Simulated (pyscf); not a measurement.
`[F][BH][F]` + `[CH4]` → `[CH3][F]` + `[BH2][F]`, a four-centre exchange (singlet surface; B–F, C–H broken, C–F, B–H formed). Optimised with ωB97X-D3(BJ)/def2-SVP in PySCF. MP2 and CC: frozen core, UHF for open shells. ΔMP2 is the change of the MP2 total energy from the triple- to the quadruple-zeta basis. Energies in kJ/mol from the separated reactants.

Small-basis levels: PySCF, no dispersion term, spherical d functions. AM1 to PM7: differences of heats of formation from MOPAC. GFN2-xTB: tblite. Cost: rough CPU time at the saddle relative to B3LYP/6-31G*, from one job of short runs on a shared machine, too rough to rank the density functionals by cost (a GGA such as PBE isn't inherently dearer than the hybrid B3LYP).

| level | barrier | reaction energy | cost |
|---|---|---|---|
| HF/STO-3G | 624.6 | +239.2 | 0.04 |
| BP86/6-31G* | 407.1 | +269.2 | 2 |
| PBE/6-31G* | 401.3 | +270.7 | 2 |
| M06-2X/6-31G* | 455.4 | +272.9 | 3 |
| B3LYP/6-311+G** | 433.8 | +252.2 | 2 |
| B3LYP/def2-SVP | … | +269.6 | 1 |
| GFN2-xTB | … | +163.7 | – |
| AM1 | 511.1 | +200.8 | – |
| PM7 | 471.0 | +274.7 | – |
| CCSD(T)/def2-TZVPP + ΔMP2(QZVPP) | … | +266.7 | – |

What belongs in the gaps?


- B3LYP/def2-SVP, barrier: 436.1
- GFN2-xTB, barrier: 395.9
- CCSD(T)/def2-TZVPP + ΔMP2(QZVPP), barrier: 455.8

Against the last row the barrier runs from -59.9 (GFN2-xTB) to +168.8 kJ/mol (HF/STO-3G). CCSD(T)/def2-TZVPP + ΔMP2(QZVPP) has limits of its own. The same reactants have a lower exit, to H₃C–B(F)–F + H₂ (barrier +210.3 kJ/mol at ωB97M-D3(BJ), against +441.6 kJ/mol here). This is the saddle that the search found; another between the same sides may lie lower. The CCSD(T) − MP2 part came from the unnamed code, without density fitting, on the same reference.
